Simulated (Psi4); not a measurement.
C$_{2}$H$_{6}$, charge -1, doublet, at the geometry of the source list (a state made from the parent by changing its charge; the spin is typed, not shown lowest) (a gas-phase anion, which may not be bound at this level), with bond 4-1 at 1.5 times its length; Psi4 with HF/3-21G.

Psi4 was given this input:
```
memory 2 GB

molecule mol {
-1 2
C    -0.752700    0.104800   -0.013400
C     0.752700   -0.104800    0.013400
H    -1.219900   -0.559000   -0.737500
H    -1.112850    1.642600   -0.423050
H    -1.186000   -0.097800    0.963600
H     0.992800   -1.130000    0.286500
H     1.219900    0.559000    0.737500
H     1.186000    0.097800   -0.963600
}

set {
  basis 3-21g
  reference uhf
  stability_analysis follow
  scf_type pk
}

energy('scf')
print_variables()
```

What the program printed (banner, timings and long lists left out):

```
   => Loading Basis Set <=

    Name: 3-21G
    Role: ORBITAL
    Keyword: BASIS

         ---------------------------------------------------------
                                   SCF
               by Justin Turney, Rob Parrish, Andy Simmonett
                          and Daniel G. A. Smith
                              UHF Reference
         ---------------------------------------------------------

  ==> Geometry <==

    Molecular point group: c1
    Full point group: C1

    Geometry (in Angstrom), charge = -1, multiplicity = 2:

       Center              X                  Y                   Z               Mass
    ------------   -----------------  -----------------  -----------------  -----------------
         C           -0.748673321940     0.087606537496    -0.008819884306    12.000000000000
         C            0.756726678060    -0.121993462504     0.017980115694    12.000000000000
         H           -1.215873321940    -0.576193462504    -0.732919884306     1.007825032230
         H           -1.108823321940     1.625406537496    -0.418469884306     1.007825032230
         H           -1.181973321940    -0.114993462504     0.968180115694     1.007825032230
         H            0.996826678060    -1.147193462504     0.291080115694     1.007825032230
         H            1.223926678060     0.541806537496     0.742080115694     1.007825032230
         H            1.190026678060     0.080606537496    -0.959019884306     1.007825032230

  Running in c1 symmetry.

  Rotational constants: A =      2.24264  B =      0.66283  C =      0.63170 [cm^-1]
  Rotational constants: A =  67232.63803  B =  19871.07950  C =  18938.02832 [MHz]
  Nuclear repulsion =   41.040276083531836

  Charge       = -1
  Multiplicity = 2
  Electrons    = 19
  Nalpha       = 10
  Nbeta        = 9

  ==> Algorithm <==

  SCF Algorithm Type is PK.
  DIIS enabled.
  MOM disabled.
  Fractional occupation disabled.
  Guess Type is SAD.
  Energy threshold   = 1.00e-06
  Density threshold  = 1.00e-06
  Integral threshold = 1.00e-12

  ==> Primary Basis <==

  Basis Set: 3-21G
    Blend: 3-21G
    Number of shells: 22
    Number of basis functions: 30
    Number of Cartesian functions: 30
    Spherical Harmonics?: false
    Max angular momentum: 1

  ==> Integral Setup <==

  Using in-core PK algorithm.
   Calculation information:
      Number of atoms:                   8
      Number of AO shells:              22
      Number of primitives:             36
      Number of atomic orbitals:        30
      Number of basis functions:        30

      Integral cutoff                 1.00e-12
      Number of threads:                 1

  Performing in-core PK
  Using 216690 doubles for integral storage.
  We computed 32012 shell quartets total.
  Whereas there are 32131 unique shell quartets.

  ==> DiskJK: Disk-Based J/K Matrices <==

    J tasked:                  Yes
    K tasked:                  Yes
    wK tasked:                  No
    Schwarz Cutoff:          1E-12

  Minimum eigenvalue in the overlap matrix is 1.9562698236E-02.
  Reciprocal condition number of the overlap matrix is 4.5825237492E-03.
    Using symmetric orthogonalization.

  ==> Pre-Iterations <==

  SCF Guess: Superposition of Atomic Densities via on-the-fly atomic UHF (no occupation information).

   -------------------------
    Irrep   Nso     Nmo
   -------------------------
     A         30      30
   -------------------------
    Total      30      30
   -------------------------

  ==> Iterations <==

                        Total Energy        Delta E     RMS |[F,P]|

   @UHF iter SAD:   -77.89568525978291   -7.78957e+01   0.00000e+00
   @UHF iter   1:   -78.47279197899989   -5.77107e-01   1.27365e-02 DIIS/ADIIS
   @UHF iter   2:   -78.55217665035073   -7.93847e-02   5.59397e-03 DIIS/ADIIS
   @UHF iter   3:   -78.56606373895075   -1.38871e-02   7.97596e-04 DIIS/ADIIS
   @UHF iter   4:   -78.56681962023613   -7.55881e-04   2.17288e-04 DIIS/ADIIS
   @UHF iter   5:   -78.56689697344194   -7.73532e-05   8.22088e-05 DIIS
   @UHF iter   6:   -78.56691027304254   -1.32996e-05   3.18733e-05 DIIS
   @UHF iter   7:   -78.56691200746013   -1.73442e-06   1.49048e-05 DIIS
   @UHF iter   8:   -78.56691249299632   -4.85536e-07   6.30366e-06 DIIS
   @UHF iter   9:   -78.56691261009739   -1.17101e-07   1.80496e-06 DIIS
   @UHF iter  10:   -78.56691261927125   -9.17386e-09   5.47034e-07 DIIS
  Energy and wave function converged.

    Wavefunction stable under totally symmetric rotations.
    Lowest totally symmetric eigenvalue: 0.145024
    Lowest UHF->UHF stability eigenvalues:
       A 0.145024

    Stability analysis over.

  ==> Post-Iterations <==

   @Spin Contamination Metric:   7.950720234E-03
   @S^2 Expected:                7.500000000E-01
   @S^2 Observed:                7.579507202E-01
   @S   Expected:                5.000000000E-01
   @S   Observed:                5.000000000E-01

    Orbital Energies [Eh]
    ---------------------

    Alpha Occupied:

       1A    -10.938740     2A    -10.863335     3A     -0.777169
       4A     -0.582422     5A     -0.368749     6A     -0.356348
       7A     -0.259414     8A     -0.239586     9A     -0.169328
      10A      0.107445

    Alpha Virtual:

      11A      0.486481    12A      0.539440    13A      0.545575
      14A      0.563715    15A      0.603352    16A      0.676251
      17A      1.143121    18A      1.183450    19A      1.200259
      20A      1.311408    21A      1.337884    22A      1.349804
      23A      1.504393    24A      1.557413    25A      1.572344
      26A      1.614261    27A      1.626111    28A      1.667677
      29A      2.137160    30A      2.468019

    Beta Occupied:

       1A    -10.940314     2A    -10.843528     3A     -0.766480
       4A     -0.555497     5A     -0.364850     6A     -0.345718
       7A     -0.249239     8A     -0.231240     9A     -0.044331

    Beta Virtual:

      10A      0.484320    11A      0.526295    12A      0.540511
      13A      0.560438    14A      0.582059    15A      0.617840
      16A      0.690054    17A      1.143718    18A      1.186014
      19A      1.205657    20A      1.339766    21A      1.341164
      22A      1.412430    23A      1.520482    24A      1.569312
      25A      1.572666    26A      1.636714    27A      1.660044
      28A      1.686926    29A      2.156859    30A      2.484096

    Final Occupation by Irrep:
              A
    DOCC [     9 ]
    SOCC [     1 ]
    NA   [    10 ]
    NB   [     9 ]

  @UHF Final Energy:   -78.56691261927125

   => Energetics <=

    Nuclear Repulsion Energy =             41.0402760835318361
    One-Electron Energy =                -190.4255542912059127
    Two-Electron Energy =                  70.8183655884028269
    Total Energy =                        -78.5669126192712497

  UHF NO Occupations:
  HONO-2 :    8  A 1.9993944
  HONO-1 :    9  A 1.9973875
  HONO-0 :   10  A 1.0000000
  LUNO+0 :   11  A 0.0026125
  LUNO+1 :   12  A 0.0006056
  LUNO+2 :   13  A 0.0004592
  LUNO+3 :   14  A 0.0002333

Computation Completed

Properties will be evaluated at   0.000000,   0.000000,   0.000000 [a0]

Properties computed using the SCF density matrix

 Multipole Moments:

 ------------------------------------------------------------------------------------
     Multipole            Electronic (a.u.)      Nuclear  (a.u.)        Total (a.u.)
 ------------------------------------------------------------------------------------

 L = 1.  Multiply by 2.5417464519 to convert [e a0] to [Debye]
 Dipole X            :          1.5349315           -0.0898939            1.4450376
 Dipole Y            :         -1.9826877            0.3838368           -1.5988509
 Dipole Z            :          0.5068347           -0.1022491            0.4045856
 Magnitude           :                                                    2.1927488

 ------------------------------------------------------------------------------------

  Variable Map:
  ----------------------------------------------------------------------------
  "CURRENT ENERGY"           =>     -78.566912619271
  "CURRENT REFERENCE ENERGY" =>     -78.566912619271
  "DD SOLVATION ENERGY"      =>       0.000000000000
  "HF KINETIC ENERGY"        =>      78.837720283154
  "HF POTENTIAL ENERGY"      =>    -157.404632902425
  "HF TOTAL ENERGY"          =>     -78.566912619271
  "HF VIRIAL RATIO"          =>       1.996564998799
  "NUCLEAR REPULSION ENERGY" =>      41.040276083532
  "ONE-ELECTRON ENERGY"      =>    -190.425554291206
  "PCM POLARIZATION ENERGY"  =>       0.000000000000
  "PE ENERGY"                =>       0.000000000000
  "SCF ITERATION ENERGY"     =>     -78.566912619271
  "SCF ITERATIONS"           =>      10.000000000000
  "SCF TOTAL ENERGY"         =>     -78.566912619271
  "TWO-ELECTRON ENERGY"      =>      70.818365588403

  Array Variable Map:
  ----------------------------------------------------------------------------
  "CURRENT DIPOLE"           =>       1.445037624418 ... 0.404585571222 1 by 3
  "SCF DIPOLE"               =>       1.445037624418 ... 0.404585571222 1 by 3
  "SCF STABILITY EIGENVALUES" =>       0.145023676766 ... 0.145023676766 1 by 1
  "SCF TOTAL ENERGIES"       =>     -77.895685259783 ... -78.566912619271 1 by 11
```
